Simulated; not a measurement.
Geometry optimisation, RKS r2SCAN-D4/6-31G.

Input:

```yaml
crystal:
  periodic: [false, false, false]
  atoms:
    - { symbol: C, position_ang: [-1.436, -0.329, 0.4416] }
    - { symbol: "N", position_ang: [-0.4808, 0.7448, 0.5136] }
    - { symbol: C, position_ang: [0.7497, 0.6932, -0.0215] }
    - { symbol: C, position_ang: [1.3033, -0.5611, -0.6997] }
    - { symbol: S, position_ang: [1.795, 2.0042, 0.1384] }
    - { symbol: H, position_ang: [-2.307, -0.0078, 1.0987] }
    - { symbol: H, position_ang: [-1.8207, -0.3369, -0.5957] }
    - { symbol: H, position_ang: [-1.0191, -1.2298, 0.7144] }
    - { symbol: H, position_ang: [-0.7285, 1.6503, 0.9821] }
    - { symbol: H, position_ang: [2.179, -0.4355, -1.2029] }
    - { symbol: H, position_ang: [0.4659, -0.8922, -1.401] }
    - { symbol: H, position_ang: [1.3762, -1.3553, 0.066] }
basis:
  gaussian: { orbitals: "6-31G" }
hamiltonian:
  xc: r2scan
  dispersion: d4
relax:
  f_tol: 0.015
  max_steps: 40
```

Command:

```bash
$ dft run input.yaml --threads 1 --pin off --max-ram 2048MiB --backend cpu --events-out ev --progress --plain --runs-dir out
```

Problem. Where does it end, and by what steps?

Solution. The forces met the threshold. Limits of this set-up: no polarisation functions. After 5 steps the energy has fallen by 0.525 eV; H7 moved furthest, 0.21 Å.

```tsv
step	energy less start (eV)	largest force component (eV/Å)	accepted
0	0.0000	5.471	yes
1	-0.4667	1.217	yes
2	-0.4912	0.630	yes
3	-0.5210	0.350	yes
4	-0.5252	0.051	yes
5	-0.5255	0.011	yes
```

```xyz
12
Properties=species:S:1:pos:R:3
C -1.431 -0.316 0.453
N -0.444 0.762 0.516
C 0.803 0.728 -0.011
C 1.196 -0.544 -0.710
S 1.856 2.074 0.130
H -2.317 -0.005 1.011
H -1.729 -0.529 -0.582
H -1.043 -1.237 0.903
H -0.698 1.624 0.983
H 2.201 -0.440 -1.118
H 0.500 -0.779 -1.528
H 1.182 -1.395 -0.013
```

Whether the end is a true minimum wasn't checked by a vibrational analysis.

The run took 17 s on 1 thread of AMD EPYC 9R45 96-Core Processor (Zen 5), on a shared host, peak memory 0.18 GiB.
